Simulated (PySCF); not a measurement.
C3H4ClO (charge -1).
Atom-mapped SMILES: `[CH3:1]/[C:2]([Cl:3])=[CH:4]\[O-:5]` (hydrogens: H6, H7, H8 on C1; H9 on C4)

A GFN2-xTB structure was refined with PySCF 2.14.0, PBE0-D3(BJ)/def2-SVP geometry optimisation, gas phase. Its GFN2-xTB values:

```
coordinate  GFN2-xTB
     C1–C2   1.491 Å
     C1–H6   1.097 Å
    C2–Cl3   1.770 Å
     C2=C4   1.357 Å
     C4–O5   1.259 Å
     C4–H9   1.122 Å
 C1–C2–Cl3    114.0°
  C1–C2–C4    127.3°
  C2–C4–O5    126.6°
 Cl3–C2–C4    118.7°
```

Question: How do these coordinates change at the PBE0-D3(BJ)/def2-SVP level?

Answer: 
| coordinate | PBE0-D3(BJ)/def2-SVP (Å or °) | change |
| --- | --- | --- |
| C2=C4 | 1.386 | +0.029 |
| C1–H6 | 1.112 | +0.015 |
| C2–Cl3 | 1.784 | +0.014 |
| C1–C2 | 1.481 | -0.010 |
| C4–H9 | 1.132 | +0.010 |
| C4–O5 | 1.254 | -0.005 |
| C1–C2–C4 | 124.6 | -2.7 |
| C1–C2–Cl3 | 115.9 | +1.9 |
| C2–C4–O5 | 127.7 | +1.1 |
| Cl3–C2–C4 | 119.4 | +0.7 |

The energy falls by 5.0 kJ/mol over 7 energy and gradient evaluations, the largest force component goes from 0.0282 to 1.5e-04 Eh/bohr, and the atoms move by 0.032 Å rms after alignment. The bond that changes most is C2=C4 (ends: carbon bonded to 2 C and Cl; vinylic carbon bearing oxygen), which lengthens by 0.029 Å. Bonds longer at the end by more than 0.005 Å: 6 of 8; shorter: 1. Rotational constants go from 7562, 2614, 1967 to 7570, 2547, 1929 MHz.

The run used 94 basis functions and 50 SCF cycles in all. On one thread, x86-64 server, no GPU, on a shared host, this took 24 s.

PBE0-D3(BJ)/def2-SVP frequencies: not computed here. The geometry's basis has no diffuse functions, a weakness for an anion.
